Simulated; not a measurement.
CH3S, SMILES `C[S+]` (charge 1, multiplicity 3).

Cartesian coordinates (Å):
```xyz
5

C     -0.1308     0.0009     0.0020
S      1.6057    -0.0109    -0.0241
H     -0.5086    -0.5224    -0.8890
H     -0.4815    -0.5102     0.9108
H     -0.4847     1.0425     0.0002
```
Charge +1, spin multiplicity 3.

Frozen-core energies in 6-31g from the program at a geometry from B3LYP-D3(BJ)/def2-TZVP; the HF reference has <S^2> = 2.01 and the T1 diagnostic is 0.015.

| level | energy (Ha) |
|---|---|
| HF | -436.75494 |
| MP2 | -436.87037 |
| CCSD | -436.89270 |

Estimate the energies of CCSD(T), CCSDT, CCSDT(Q) and CCSDTQ, and give each level's difference from CCSDTQ.


| level | energy (Ha) | difference from CCSDTQ (mHa) |
|---|---|---|
| MP2 | -436.87037 | 25.59 |
| CCSD | -436.89270 | 3.26 |
| CCSD(T) | -436.89542 | 0.54 |
| CCSDT | -436.89584 | 0.13 |
| CCSDT(Q) | -436.89598 | -0.01 |
| CCSDTQ | -436.89597 | 0.00 |
